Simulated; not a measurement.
# Re (model structure, started from the beta-Sn type, I4₁/amd, No. 141, 2 atoms in the primitive cell; a and c are those of the conventional cell, with 4 atoms): properties by level of theory

```csv
level (code),equilibrium lattice constant a (Å),lattice parameter c (Å)
PBE,[?],2.603
PBEsol,4.990,2.577
PBE-D3(BJ),5.002,2.587
r²SCAN,5.007,2.589
```

Problem. Fill in the missing entries.

Solution. 
- PBE, equilibrium lattice constant a (Å): 5.038

The program's density-functional and Hartree–Fock values are scalar-relativistic unless marked +SOC, with PAW data made under PBE.

Computed values are for the static lattice.

A model structure was made by putting elements into a prototype or built by hand; it is no filed structure, need not be a known phase, and can be a saddle point held by its symmetry.
